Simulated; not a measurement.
Saddle point of C2F4, closed shell (C₂F₄ (FC(F)=C(F)F) → C₂F₄ (FC(F)=C(F)F); bonds formed: F1–C5, C2–F4; bonds broken: F1–C2, F4–C5), PBE0-D4/def2-TZVP structure:

```
6
angstrom
F 0.8451 -1.4503 0.2511
C 0.1632 -0.0099 -0.5968
F 0.4921 -0.0297 -1.7960
F -0.8451 1.4490 -0.2591
C -0.1647 0.0099 0.6005
F -0.4907 0.0309 1.8000
```

Energies are electronic, without zero-point energy. Barriers and step energies count from the start structure reached by relaxing down the imaginary mode; all methods use the PBE0-D4 structures, on which another method's saddle can fall below an end. Program: an electronic-structure code. Basis: def2-TZVPP, with def2-QZVPP for the basis limit. Cores are frozen in the correlated methods. B3LYP uses VWN-RPA correlation. Extrapolation: Hartree–Fock as exp(−7.88 √X), correlation as X^−2.97.

```
      method  barrier (kcal/mol)  step energy (kcal/mol)
       SPW92              116.88                    0.00
      PBE-D4              112.37                    0.00
     BLYP-D4              108.92                    0.00
   r2SCAN-D4              119.72                    0.00
      B97M-V              123.41                    0.00
     PBE0-D4                   ?                    0.00
    B3LYP-D4                   ?                    0.00
  r2SCAN0-D4              132.32                    0.00
    BHLYP-D4              139.04                    0.00
CAM-B3LYP-D4              128.96                    0.00
     wB97X-V              130.65                    0.00
     wB97M-V              127.97                    0.00
      B2PLYP              124.44                    0.00
    PBE-QIDH              135.34                    0.00
  RPA on PBE              125.10                    0.00
          HF              156.80                    0.00
         MP2                   ?                    0.00
        CCSD              139.02                    0.00
     CCSD(T)              131.57                    0.00
```

(1) Fill in the withheld barriers. (To be estimated.)

The T1 diagnostic stays at or below 0.021.

Answers

(1) The calculation gives: MP2 130.35; B3LYP-D4 122.57; PBE0-D4 128.52 kcal/mol. Each is the energy of the saddle less that of the start structure, by the same method.

For comparison, the barrier by CCSD(T) at an estimated basis limit (MP2 extrapolated from triple and quadruple zeta, plus CCSD(T) − MP2 in triple zeta) is 129.12 kcal/mol.

For scale, one of the runs: CCSD(T)/def2-TZVPP, 186 basis functions, launched by `dft run in.yaml --threads 4 --pin off --events-out ev --progress --plain --max-ram 9574MiB`. The run took 120 s on 4 CPU threads of an Arm Neoverse N1 (shared host), with 2.4 GiB of host memory at its peak.
